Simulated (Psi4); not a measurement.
**SO2F2 (sulfuryl fluoride) at wB97X-D/aug-cc-pVDZ (density fitting, sweep point 1)**

We compute a single-point energy of SO2F2 (sulfuryl fluoride). Input form: a Python script.

The results are computed with Psi4 1.11.

5 further runs of the same task are left out: 1 that didn't finish, 4 set aside as unsound or not needed.

## 1. Starting point

SO2F2 has 5 atoms, charge 0, and is taken as a singlet. As SMILES, `O=S(=O)(F)F`. The shape is that of a PBE0-D4/def2-TZVP optimisation.

Bond lengths: O1–S2 1.404 Å, S2–O3 1.404 Å, S2–F4 1.539 Å, S2–F5 1.539 Å. Angles: O1–S2–O3 124.9°, O1–S2–F4 108.1°, O1–S2–F5 108.1°, O3–S2–F4 108.1°, O3–S2–F5 108.1°, F4–S2–F5 95.6°.

## 2. The energy at wB97X-D/aug-cc-pVDZ (density fitting, sweep point 1)

run.py

```python
import psi4

psi4.set_memory('1600 MB')
psi4.set_num_threads(1)
psi4.core.set_output_file('psi4.out', False)

geom = psi4.geometry("""
O     -0.388200    -0.151100     1.421700
S      0.070900    -0.096900     0.095900
O      1.129600    -0.862200    -0.418700
F     -1.140900    -0.267600    -0.837400
F      0.328600     1.377800    -0.261400
symmetry c1
""")

psi4.set_options({
    'basis': 'aug-cc-pVDZ',
    'scf_type': 'df',
})

result = psi4.energy('WB97X-D')
print('E =', round(result, 9))
```

The run is started by

```bash
$ python run.py
```

psi4.out:

```text
[...]
  Running in c1 symmetry.
[...]
  Nuclear repulsion =  291.836081150759412
[...]
  Multiplicity = 1
[...]
  Nalpha       = 25
  Nbeta        = 25
[...]
    Number of basis functions: 119
[...]
   @DF-RKS iter   1:  -747.84799859250063    8.03144e-01   7.98738e-03 ADIIS/DIIS
[...]
   @DF-RKS iter   8:  -748.17729099129951   -3.16625e-08   3.30409e-07 DIIS
[...]
    Orbital Energies [Eh]
    ---------------------
    Doubly Occupied:
       1A    -89.415241     2A    -24.936534     3A    -24.936515
       4A    -19.340432     5A    -19.340427     6A     -8.395908
       7A     -6.345844     8A     -6.345086     9A     -6.342276
      10A     -1.486732    11A     -1.410806    12A     -1.281213
      13A     -1.213174    14A     -0.845844    15A     -0.760349
      16A     -0.690872    17A     -0.678659    18A     -0.629072
      19A     -0.623285    20A     -0.595890    21A     -0.576111
      22A     -0.528997    23A     -0.518743    24A     -0.476776
      25A     -0.461062
[...]
  @DF-RKS Final Energy:  -748.17729099129951
   => Energetics <=
    Nuclear Repulsion Energy =            291.8360811507594121
    One-Electron Energy =               -1612.2357197748660838
    Two-Electron Energy =                 618.0758882842148978
    DFT Exchange-Correlation Energy =     -45.8530883639646731
    Empirical Dispersion Energy =          -0.0004522874431097
    VV10 Nonlocal Energy =                  0.0000000000000000
    Total Energy =                       -748.1772909912995146
[...]
 Multipole Moments:
 ------------------------------------------------------------------------------------
     Multipole            Electronic (a.u.)      Nuclear  (a.u.)        Total (a.u.)
 ------------------------------------------------------------------------------------
 L = 1.  Multiply by 2.5417464519 to convert [e a0] to [Debye]
 Dipole X            :         -0.9477709            0.7479968           -0.1997741
 Dipole Y            :          1.2952910           -1.0223140            0.2729770
 Dipole Z            :         -1.2822758            1.0118444           -0.2704314
 Magnitude           :                                                    0.4330811
[...]
```

The script printed:

```text
E = -748.177290991
```

Run time: 6.6 s. Hardware: 1 thread of Intel Xeon Platinum 8488C (Sapphire Rapids), shared host; peak memory 0.74 GiB.

## 3. What came out

Level: wB97X-D/aug-cc-pVDZ (density fitting, sweep point 1).

| quantity | value |
| --- | --- |
| total energy | -748.17729 Eh |
| dipole moment | 1.10 D |
| HOMO energy | -12.55 eV |
| LUMO energy | 1.15 eV |
| HOMO–LUMO gap | 13.69 eV |
| dispersion energy | -1.19 kJ/mol |
